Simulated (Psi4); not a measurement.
# C2H7N (SMILES CCN): HF/3-21G

What is the vertical ionisation energy of C2H7N at HF/3-21G? 

The results are computed with Psi4 1.11.

### Step 1. The system as given

C2H7N has 10 atoms, charge 0, and is taken as a singlet. As SMILES, `CCN`. The coordinates come from a PBE0-D4/def2-TZVP relaxation.

Bond lengths: C1–C2 1.521 Å, C2–N3 1.454 Å, C1–H4 1.094 Å, C1–H5 1.094 Å, C1–H6 1.094 Å, C2–H7 1.095 Å, C2–H8 1.095 Å, N3–H9 1.013 Å, N3–H10 1.013 Å. Some angles: C1–C2–N3 115.8°, C1–C2–H7 109.6°, C1–C2–H8 109.6°, N3–C2–H7 107.7°, N3–C2–H8 107.7°, C2–C1–H4 111.5°, C2–C1–H5 110.9°, C2–C1–H6 110.9°, C2–N3–H9 110.3°, C2–N3–H10 110.3°.

### Step 2. Energy and forces at HF/3-21G

Input file calc.py:

```python
import psi4

psi4.set_memory(1600000000)
psi4.set_num_threads(1)
psi4.set_output_file('output.dat', False)

mol = psi4.geometry("""
0 1
C     -0.786000     0.493000    -0.521100
C      0.079100    -0.652700    -0.018000
N      1.196800    -0.274900     0.831400
H     -1.603400     0.130900    -1.151600
H     -0.194800     1.198600    -1.112400
H     -1.227000     1.045500     0.313900
H      0.480900    -1.211500    -0.869300
H     -0.539300    -1.362800     0.540400
H      0.864200     0.221000     1.650200
H      1.812700     0.361800     0.339500
symmetry c1
""")

psi4.set_options(dict(basis='3-21G', puream=True, e_convergence=1e-09, d_convergence=1e-08, scf_type='pk'))

energy_value, wavefunction = psi4.gradient('hf', molecule=mol, return_wfn=True)
psi4.oeprop(wavefunction, 'DIPOLE', 'MAYER_INDICES', 'QUADRUPOLE')
print('gradient / Eh bohr^-1')
print(energy_value.np.round(6))
print(f'energy = {wavefunction.energy():.10f} Eh')
for k, v in sorted(psi4.core.scalar_variables().items()):
    print(f'{k:45s} {v:18.10f}')
```

Command:

```sh
$ python calc.py
```

output.dat (excerpt; [...] marks lines left out):

```text
[...]
  Running in c1 symmetry.
[...]
  Nuclear repulsion =   83.057808047011150
[...]
  Multiplicity = 1
[...]
  Nalpha       = 13
  Nbeta        = 13
[...]
    Number of basis functions: 41
[...]
   @RHF iter   1:  -133.43228165759325   -6.33436e-01   8.48973e-03 ADIIS/DIIS
[...]
   @RHF iter  11:  -133.50217912348580   -7.38964e-13   2.33520e-09 DIIS
[...]
    Orbital Energies [Eh]
    ---------------------
    Doubly Occupied:
       1A    -15.449360     2A    -11.188421     3A    -11.156542
       4A     -1.177999     5A     -0.990531     6A     -0.829844
       7A     -0.669489     8A     -0.598325     9A     -0.567376
      10A     -0.564074    11A     -0.502440    12A     -0.475661
      13A     -0.371398
[...]
  @RHF Final Energy:  -133.50217912348580
   => Energetics <=
    Nuclear Repulsion Energy =             83.0578080470111502
    One-Electron Energy =                -344.0370539450259457
    Two-Electron Energy =                 127.4770667745290069
    Total Energy =                       -133.5021791234858028
[...]
  -Total Gradient:
     Atom            X                  Y                   Z
    ------   -----------------  -----------------  -----------------
       1        0.008971611239    -0.013792647567     0.005039463513
       2        0.009335937766     0.028807328512     0.009838212057
       3       -0.007418047509    -0.021884044169    -0.007852122172
       4       -0.005113150499    -0.001387370604    -0.003858933514
       5        0.002691043416     0.003635430295    -0.002905918201
       6       -0.002238159884     0.002895308421     0.003916415726
       7        0.002641941280    -0.004373574920    -0.005269024651
       8       -0.003699118807    -0.005322954283     0.003481474795
       9       -0.002536786900     0.005750607898    -0.001244471461
      10       -0.002635270103     0.005671916418    -0.001145096093
[...]
 Multipole Moments:
 ------------------------------------------------------------------------------------
     Multipole            Electronic (a.u.)      Nuclear  (a.u.)        Total (a.u.)
 ------------------------------------------------------------------------------------
 L = 1.  Multiply by 2.5417464519 to convert [e a0] to [Debye]
 Dipole X            :          1.1969863           -1.5298814           -0.3328952
 Dipole Y            :         -0.6017761            1.1434262            0.5416502
 Dipole Z            :          0.8015524           -0.9842426           -0.1826903
 Magnitude           :                                                    0.6614982
 L = 2.  Multiply by 1.3450342976 to convert [e a0^2] to [Debye ang]
 Quadrupole XX       :        -94.7493933           78.3136968          -16.4356964
 Quadrupole XY       :         21.1611874          -19.0165274            2.1446600
[...]
```

The script printed:

```text
gradient / Eh bohr^-1
[[ 0.008972 -0.013793  0.005039]
 [ 0.009336  0.028807  0.009838]
 [-0.007418 -0.021884 -0.007852]
 [-0.005113 -0.001387 -0.003859]
 [ 0.002691  0.003635 -0.002906]
 [-0.002238  0.002895  0.003916]
 [ 0.002642 -0.004374 -0.005269]
 [-0.003699 -0.005323  0.003481]
 [-0.002537  0.005751 -0.001244]
 [-0.002635  0.005672 -0.001145]]
energy = -133.5021791235 Eh
CURRENT ENERGY                                   -133.5021791235
CURRENT REFERENCE ENERGY                         -133.5021791235
DD SOLVATION ENERGY                                 0.0000000000
HF KINETIC ENERGY                                 133.2469188584
HF POTENTIAL ENERGY                              -266.7490979819
HF TOTAL ENERGY                                  -133.5021791235
HF VIRIAL RATIO                                     2.0019156936
NUCLEAR REPULSION ENERGY                           83.0578080470
ONE-ELECTRON ENERGY                              -344.0370539450
PCM POLARIZATION ENERGY                             0.0000000000
PE ENERGY                                           0.0000000000
SCF ITERATION ENERGY                             -133.5021791235
SCF ITERATIONS                                     11.0000000000
SCF TOTAL ENERGY                                 -133.5021791235
TWO-ELECTRON ENERGY                               127.4770667745
```

It took 2.7 s on 1 thread of AMD EPYC 7R43 (Zen 3), shared host; peak memory 0.17 GiB.

### Step 3. The doublet cation: the energy at UHF/3-21G

Input file input.inp:

```
memory 1600 MB

molecule {
  1 2
  C     -0.786000     0.493000    -0.521100
  C      0.079100    -0.652700    -0.018000
  N      1.196800    -0.274900     0.831400
  H     -1.603400     0.130900    -1.151600
  H     -0.194800     1.198600    -1.112400
  H     -1.227000     1.045500     0.313900
  H      0.480900    -1.211500    -0.869300
  H     -0.539300    -1.362800     0.540400
  H      0.864200     0.221000     1.650200
  H      1.812700     0.361800     0.339500
  symmetry c1
}

set {
  basis 3-21G
  reference uhf
  puream true
  e_convergence 1e-09
  d_convergence 1e-08
  scf_type pk
  maxiter 200
}

result, w = energy('hf', return_wfn=True)
oeprop(w, 'MAYER_INDICES', 'DIPOLE', 'MULLIKEN_CHARGES', title='HF')
```

Command:

```sh
$ psi4 -n 1 input.inp input.out
```

input.out (excerpt; [...] marks lines left out):

```text
[...]
  Running in c1 symmetry.
[...]
  Nuclear repulsion =   83.057808047011150
[...]
  Multiplicity = 2
[...]
  Nalpha       = 13
  Nbeta        = 12
[...]
    Number of basis functions: 41
[...]
   @UHF iter   1:  -133.14557949371695   -3.46734e-01   6.80192e-03 ADIIS/DIIS
[...]
   @UHF iter  15:  -133.21211721738922   -1.36424e-12   7.04312e-09 DIIS
[...]
   @S^2 Observed:                7.599450393E-01
[...]
  @UHF Final Energy:  -133.21211721738922
   => Energetics <=
    Nuclear Repulsion Energy =             83.0578080470111502
    One-Electron Energy =                -336.6280723556469638
    Two-Electron Energy =                 120.3581470912465790
    Total Energy =                       -133.2121172173892205
  UHF NO Occupations:
  HONO-2 :   11  A 1.9987029
  HONO-1 :   12  A 1.9984300
[...]
 Multipole Moments:
 ------------------------------------------------------------------------------------
     Multipole            Electronic (a.u.)      Nuclear  (a.u.)        Total (a.u.)
 ------------------------------------------------------------------------------------
 L = 1.  Multiply by 2.5417464519 to convert [e a0] to [Debye]
 Dipole X            :          2.3681005           -1.5298814            0.8382191
 Dipole Y            :         -0.8806650            1.1434262            0.2627612
 Dipole Z            :          1.6192050           -0.9842426            0.6349624
 Magnitude           :                                                    1.0838966
[...]
  Mulliken Charges: (a.u.)
   Center  Symbol    Alpha    Beta     Spin     Total
       1     C     3.36022  3.26462  0.09560 -0.62484
       2     C     3.10888  3.23840 -0.12952 -0.34728
       3     N     4.26840  3.15127  1.11713 -0.41967
       4     H     0.34677  0.33727  0.00950  0.31596
       5     H     0.36758  0.37533 -0.00776  0.25709
       6     H     0.36757  0.37533 -0.00776  0.25710
       7     H     0.34141  0.32632  0.01509  0.33227
       8     H     0.34141  0.32633  0.01508  0.33226
       9     H     0.24888  0.30257 -0.05369  0.44856
      10     H     0.24888  0.30256 -0.05368  0.44855
[...]
```

Wall time 2.3 s (1 thread of AMD EPYC 7R43 (Zen 3), shared host); peak memory 0.17 GiB.

### Step 4. Results

Level: HF/3-21G.

```
                                          quantity          value
                       singlet C2H7N: total energy  -133.50218 Eh
                      singlet C2H7N: dipole moment         1.68 D
                        singlet C2H7N: HOMO energy      -10.11 eV
                        singlet C2H7N: LUMO energy        7.09 eV
                      singlet C2H7N: HOMO–LUMO gap       17.19 eV
           singlet C2H7N: largest force on an atom     1.637 eV/Å
                      doublet cation: total energy  -133.21212 Eh
doublet cation: HOMO energy (highest over α and β)      -19.15 eV
 doublet cation: LUMO energy (lowest over α and β)       -5.80 eV
                              doublet cation: ⟨S²⟩          0.760
vertical ionisation energy (to the doublet cation)       7.893 eV
```

The vertical ionisation energy comes to 7.89 eV (762 kJ/mol). The largest force (singlet C2H7N) is 1.64 eV/Å: the shape isn't a stationary point for this species at this level. −ε(HOMO) before ionisation, 10.11 eV, is 2.21 eV above this ionisation energy.
